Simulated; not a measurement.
Pulling on the F1–F2 bond in F2 (multiplicity 1 held). Energies count from the point at 1.396 Å.


Restricted levels (R-, RO-) in cc, def2 and unpolarised 6-31G sets keep to the state of the molecule at rest. U- levels take the lowest unrestricted solution at each point, which mixes spins at long bonds. Levels need not reach the same state.

The values were computed with Gaussian orbitals. Values without a source in brackets are computed.

One of these levels gives 38.06 kcal/mol for the energy at R = 5.586 Å. Which?
A) U-B3LYP/cc-pVTZ
B) R-wB97X-V/cc-pVTZ
C) U-PBE/cc-pVTZ
D) R-HF/cc-pVTZ

A, U-B3LYP/cc-pVTZ. The others give 222.07 (R-HF/cc-pVTZ), 54.12 (U-PBE/cc-pVTZ), 171.34 (R-wB97X-V/cc-pVTZ)

Doubts at one or more of the structures used: a restricted determinant that unrestricted orbitals would lower (R-HF/cc-pVTZ, R-wB97X-V/cc-pVTZ); a spin-contaminated determinant (U-PBE/cc-pVTZ, U-B3LYP/cc-pVTZ).
